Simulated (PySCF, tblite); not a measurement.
## Complex of formic acid and hydrogen sulfide

A gas-phase complex of formic acid and hydrogen sulfide; neutral, singlet. The structure comes from a short search (6 tight-binding starts) and was relaxed by PBE0-D3(BJ)/def2-TZVPD; another way of binding may lie lower. No frequency run checks that it is a minimum.

```csv
part,name,SMILES,atoms,charge,multiplicity
1,formic acid,O=CO,1–5,0,1
2,hydrogen sulfide,S,6–8,0,1
```

```
atom  part   x (Å)   y (Å)   z (Å)
  O1     1   0.756  -0.262   0.380
  C2     1  -0.440   0.025  -0.112
  O3     1  -0.684   0.882  -0.917
  H4     1   1.421   0.332  -0.033
  H5     1  -1.200  -0.639   0.324
  S6     2   2.554   1.874  -1.411
  H7     2   2.438   2.897  -0.550
  H8     2   1.241   1.907  -1.711
```

Contacts between parts, classed by geometry: S6···H4 2.358 Å (closest for its radii); H8···O3 2.321 Å (hydrogen bond, 136°).

Interaction energies are complex less parts, with the parts frozen as they stand in it; counterpoise-corrected, in kcal/mol (PySCF). The CCSD(T) estimate is Hartree-Fock/aug-cc-pVQZ, plus the MP2 correlation part extrapolated as X⁻³ from aug-cc-pVTZ and aug-cc-pVQZ, plus CCSD(T) less MP2 in aug-cc-pVDZ; noble-gas cores are frozen. It isn't the exact limit.

Task: Give the interaction energy at each level run.

Result: 
| level | interaction | superposition error removed |
| --- | --- | --- |
| Hartree-Fock/aug-cc-pVQZ | -1.87 | - |
| wB97M-D3(BJ)/def2-TZVPD | -5.63 | -0.16 |
| PBE0-D3(BJ)/def2-TZVPD | -6.48 | -0.14 |
| MP2/aug-cc-pVQZ | -5.74 | -0.41 |
| CCSD(T), estimated basis limit | -5.56 | - |

Task: What holds them together? Decompose the wB97M-D3(BJ)/def2-TZVPD energy: frozen parts, their antisymmetrised product, then relaxation.

Result: electrostatic -10.7, Pauli repulsion +12.1, orbital relaxation -5.7, dispersion correction -1.6 kcal/mol, which sum to the value before the counterpoise correction; the Pauli term holds the exchange-correlation of the frozen density too. Of the attraction, 60 % is electrostatic, 32 % is orbital relaxation, 9 % is dispersion correction.

The parts were also relaxed and run alone, at the levels used for the complex: shieldings by PBE0/pcSseg-2; core levels by delta-SCF with SCAN, pcX-2 on the ionised atom and pcseg-1 elsewhere, spin-free X2C (2p3/2 is the spin-free 2p value less a third of a first-order spin-orbit splitting).

Task: How do these values change when the complex forms?

Result: 
| property | alone | in the complex | change |
| --- | --- | --- | --- |
| O1–H4 bond (Å) | 0.969 | 0.982 | +0.013 |
| shielding of H4 (ppm) | 25.38 | 21.77 | -3.60 |
| shielding of S6 (ppm) | 712.6 | 685.3 | -27.3 |
| shielding of H8 (ppm) | 30.49 | 28.21 | -2.29 |
| shielding of O3 (ppm) | -107.8 | -95.2 | +12.6 |
| O1 1s core level (eV) | 540.74 | 540.08 | -0.67 |
| O3 1s core level (eV) | 538.75 | 538.53 | -0.22 |
| S6 2p3/2 core level (eV) | 170.37 | 170.50 | +0.13 |

The 5 runs behind this took 5.4 min in all, one thread each of Intel Xeon Platinum 8488C on a shared host, launched as `OMP_NUM_THREADS=1 python cluster_run.py task.json out`.
